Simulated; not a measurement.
Results of LC-ωPBE (plane waves, PAW) for antiferromagnetic (type II) rock-salt MnS.

Input file:

Input:
```yaml
crystal:
  lattice:
    - [5.2138813197, 2.5982167789, 2.5982167789]
    - [2.5982167789, 5.2138813197, 2.5982167789]
    - [2.5982167789, 2.5982167789, 5.2138813197]
  atoms:
    - { symbol: Mn, position: [0.0, 0.0, 0.0], spin: 5.0 }
    - { symbol: Mn, position: [0.5, 0.5, 0.5], spin: -5.0 }
    - { symbol: S, position: [0.2499999999, 0.2499999999, 0.2499999999], spin: 0.0 }
    - { symbol: S, position: [0.7500000001, 0.7500000001, 0.7500000001], spin: 0.0 }
basis:
  ecutwfc: 460
  ecutrho_ratio: 4
  xc_grid: 2
kpoints:
  mp_grid: { grid: [8, 8, 8] }
hamiltonian:
  xc: lc_wpbe
  dispersion: none
  pseudopotentials: { kind: paw }
scf:
  occupations: { method: fermi_dirac, width: 0.01 }
output:
  forces: true
  stress: true
  eigenvalues: true
magnetization:
  spin_polarized: true
relax:
  f_tol: 0.01
  escape_saddle: false
  max_steps: 80
  cell: { stress_tol: 0.05, fix: [volume] }
```

From the output:

```
Relaxation: its limit of steps is 80 (relax.max_steps)
Crystal: 4 atoms, lattice volume = 71.224 Å³
Basis set: ecut = 460 eV, 1605 PW (Γ), FFT grids on a1−a3, a2−a3, a3, exchange–correlation on 54×54×90 points (8 copies of the dense FFT grid, shifted against one another)
Bands: 32, of which v1, the nominal top of the filled ones, is band 21 counted from 1 (20 counted from 0)
Symmetry: 12 space group operations
Space group: R-3m (ITA 166), of the structure as read, at distance tolerance 4.1e-5 Å
k-points: 65 of 512
Initial density: superposition of atomic densities (chi_scale 0.1, normalization cell, long waves kept (reshape's long-wave potential 0.00 eV rms))
spin=Collinear: Kerker preconditioning applied to the charge; magnetization (m = ρ↑ − ρ↓) channel mixes plain (no charge-response kernel on spin).
SCF 1 converged in 18 iterations: F = -9603.915483 eV  dr2 = 3.33e-11
Crystal: 4 atoms, lattice volume = 71.224 Å³
Initial density: handed on by an earlier stage of this run
Functional: x = pbe(κ = 0.804, μ = 0.2195149727645171) + 1 (exact − pbe) at long range (ω = 0.7558904498503081 Å⁻¹), c = pbe(β = 0.06672455060314922)
Crystal: 4 atoms, lattice volume = 71.224 Å³
Crystal: 4 atoms, lattice volume = 71.224 Å³
Crystal: 4 atoms, lattice volume = 71.224 Å³
SCF 5 converged in 2 iterations: F = -9609.587989 eV  dr2 = 8.88e-12
Crystal: 4 atoms, lattice volume = 71.224 Å³
SCF 6 converged in 2 iterations: F = -9609.587989 eV  dr2 = 2.44e-12
Crystal: 4 atoms, lattice volume = 71.224 Å³
SCF 7 converged in 2 iterations: F = -9609.587989 eV  dr2 = 3.60e-13
Magnetization: 0.0000 μB (21.0000 up, 21.0000 down)
Free energy (F): -9609.587989 eV
Internal energy: -9609.587989 eV  (E = F + TS)
E sigma→0 (E₀):  -9609.587989 eV
Fermi energy:    10.264698 eV
--- Forces (eV/Å), atoms counted from 1 ---
  atom   1  Mn     0.00000000    -0.00000000    -0.00000000
  atom   2  Mn     0.00000000     0.00000000     0.00000000
  atom   3  S     -0.00000041    -0.00000041    -0.00000041
  atom   4  S      0.00000041     0.00000041     0.00000041
--- Stress (GPa, compression-positive) ---
       -2.144361       0.017348       0.017348
        0.017348      -2.144361       0.017348
        0.017348       0.017348      -2.144361
  P = ⅓ Tr σ = -2.1444 GPa (-21.444 kbar)
```

The cell is one volume of an energy–volume scan, off the minimum.

The PAW data were made under PBE.

The program is a first-principles code.
